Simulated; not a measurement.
# C3H7NS: structure from calculated spectroscopic constants

These gas-phase data were calculated for one isomer of C3H7NS at PBE0-D3(BJ)/def2-SVP (harmonic, unscaled wavenumbers; equilibrium rotational constants with average atomic masses):

| Item | Value |
| --- | --- |
| rotational constants | 7.482, 2.218, 1.859 GHz |
| all wavenumbers above 1500 cm⁻¹ | 3506, 3146, 3125, 3083, 3042, 3022, 2710, 1787 |

Candidates:

(1) `C/N=C/CS`, a singlet
(2) `[H]/N=C/CCS`, a singlet

Q: Assign the data to one candidate and say why.

A: Candidate (2). The band at 3506 cm⁻¹ lies where the N–H stretch is expected; (1) has no mode between 3250 and 3800 cm⁻¹.

The same quantities for all candidates:

```tsv
	rotational constants (GHz)	wavenumbers above 1500 cm⁻¹	E above the lowest, PBE0-D3(BJ)/def2-SVP (kcal/mol)
(1)	14.26, 1.597, 1.525	3172, 3130, 3106, 3091, 3012, 2995, 2713, 1809	2.1
(2)	7.482, 2.218, 1.859	3506, 3146, 3125, 3083, 3042, 3022, 2710, 1787	0.0
```

Harmonic stretches to hydrogen usually lie a few per cent above observed fundamentals. Each candidate is one conformer. Programs: an electronic-structure code.

Cost: 4 timed runs behind this (inputs of 12 atoms) took 28 s to 2.5 min of wall time each, on 2 threads of Arm Neoverse V1. Launch command: `dft run input.yaml --threads 2 --pin off --max-ram 4350MiB --events-out events.jsonl --progress --plain --runs-dir runs`. The hosts were shared, and the program was a development build.
